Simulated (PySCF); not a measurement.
## Curvature of the energy in the electron number along group 16

Calculated with PySCF 2.14, in aug-cc-pVTZ-DK, spin-free X2C, aug-cc-pVTZ-PP with ECP10MDF, ECP, aug-cc-pVTZ-PP with ECP28MDF, ECP, aug-cc-pVTZ-PP with ECP60MDF, ECP: one orbital is emptied in steps, and each cell gives the departure of E from the straight line at half an electron, in eV (from a cubic fit). The exact functional gives zero.

```tsv
species	orbital	LDA	PBE	r2SCAN	PBE0	BHandHLYP	LC-wPBE	UHF
S	3p beta	-1.11	-1.07	-0.97	-0.74	-0.46	-0.05	0.24
Se	4p beta	-1.03	-0.99	-0.89	-0.69	-0.44	-0.02	0.20
Te	5p beta	-0.91	-0.87	-0.79	-0.61	-0.40	0.02	0.17
Po	6p beta	-0.88	-0.84	-0.75	-0.59	-0.39	0.03	0.16
```

Q: How does the mean departure depend on the functional?

A: LDA -0.98 eV; PBE -0.94 eV; r2SCAN -0.85 eV; PBE0 -0.66 eV; BHandHLYP -0.43 eV; LC-wPBE -0.01 eV; UHF 0.19 eV. Semilocal functionals are convex (delocalisation error), Hartree-Fock is concave or straight, and exact exchange removes curvature roughly in proportion to its share, so among the functionals the range-separated hybrids usually come closest to zero.

No spin-orbit coupling is included.

Time and hardware: 28 timed runs behind this needed 0.3 to 13 s of wall time each (median 3.2 s), on one thread of various Arm Neoverse and Intel Xeon processors. The hosts were shared with other jobs.
